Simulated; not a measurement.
Program: an electronic-structure code.

input.yaml

```yaml
crystal:
  periodic: [false, false, false]
  atoms:
    - { symbol: Si, position_ang: [-0.294341, 0.526146, 0.038566] }
    - { symbol: "N", position_ang: [0.044869, -0.034906, 1.646963] }
    - { symbol: H, position_ang: [-0.720377, -0.36956, 2.222866] }
    - { symbol: H, position_ang: [0.712214, 0.475953, 2.215272] }
    - { symbol: H, position_ang: [1.009952, 0.729485, -0.659371] }
    - { symbol: H, position_ang: [-1.058092, 1.815681, -0.063082] }
    - { symbol: H, position_ang: [-1.101681, -0.523143, -0.652011] }
    - { symbol: H, position_ang: [1.720666, -2.889846, 1.745086] }
    - { symbol: H, position_ang: [1.33599, -2.232009, 1.685211] }
basis:
  gaussian: { orbitals: def2-SVP }
hamiltonian:
  xc: pbe0
  dispersion: d4
neb:
  order_check: false
  images: 8
  f_tol: 0.03
  max_iterations: 8
  climbing: false
  final_atoms:
    - { symbol: Si, position_ang: [0.36125097, 0.01926652, -0.44530126] }
    - { symbol: "N", position_ang: [-0.00694536, -0.60309117, 2.38102199] }
    - { symbol: H, position_ang: [-0.97098367, -0.85820353, 2.59072202] }
    - { symbol: H, position_ang: [0.21887273, 0.18765893, 2.98287355] }
    - { symbol: H, position_ang: [0.54769147, 0.34326335, -1.90344099] }
    - { symbol: H, position_ang: [0.45700965, 1.31533136, 0.28558926] }
    - { symbol: H, position_ang: [-0.98811197, -0.60387411, -0.32644082] }
    - { symbol: H, position_ang: [1.4584709, -0.92275749, -0.08251732] }
  initial_path: idpp
```

Command:

```bash
$ dft run input.yaml --threads 1 --pin off --max-ram 2048MiB --backend cpu --events-out ev --progress --plain --runs-dir out
```

Q: What does the program answer?

A: The program refused the input.

```
Error: invalid value for `neb.final_atoms`: lists 8 atoms but crystal.atoms has 9 — the final endpoint must contain the same atoms in the same order
```

Cost: the PBE0-D4/def2-SVP path search behind this (9 atoms in its input) lasted 0.02 s of wall time on one thread of Intel Xeon Platinum 8375C (Ice Lake). The host was shared, so the time is rough. The program was a development build.
